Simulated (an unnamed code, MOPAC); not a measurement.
Process, species as SMILES: CC([O-])C -> [CH2-]OCC

Wanted: isomerisation energy (enthalpy at 298 K), in kcal/mol. Conventions: no spin-orbit coupling; non-relativistic; no dispersion term unless named; 6-31G* and kin with 6d, 5d where marked. Ab initio and DFT rows: single points at B3LYP-D3(BJ) geometries (unnamed code), with unscaled harmonic terms from B3LYP/6-31G* at its own minima. Semi-empirical rows: MOPAC heats of formation at their own minima for 298 K. Anions need diffuse functions, which STO-3G, LANL2DZ, def2-SVP, cc-pVDZ and Pople sets without + lack.

```csv
species,coefficient,"E at B3LYP/6-31G* (unnamed code), Eh","E at PBE/def2-TZVPD (unnamed code), Eh","H(298 K) - E, kcal/mol","heat of formation at PM6 (MOPAC), kcal/mol"
CC(C)[O-],-1,-193.71960,-193.58013,61.79,-59.04
[CH2-]OCC,+1,-193.63978,-193.50042,61.26,-17.92
```

 1 Eh = 627.5095 kcal/mol.

### Question
Work the quantity out at each level.

### Answer

- B3LYP/6-31G*: the sum of coefficient times E is 0.07982 Eh, or 50.09 kcal/mol; the thermal terms add -0.53. Result: 49.6 kcal/mol.
- PBE/def2-TZVPD: the sum of coefficient times E is 0.07971 Eh, or 50.02 kcal/mol; the thermal terms add -0.53. Result: 49.5 kcal/mol.
- PM6: the sum of coefficient times heat of formation is 41.12 kcal/mol; it needs no thermal term.
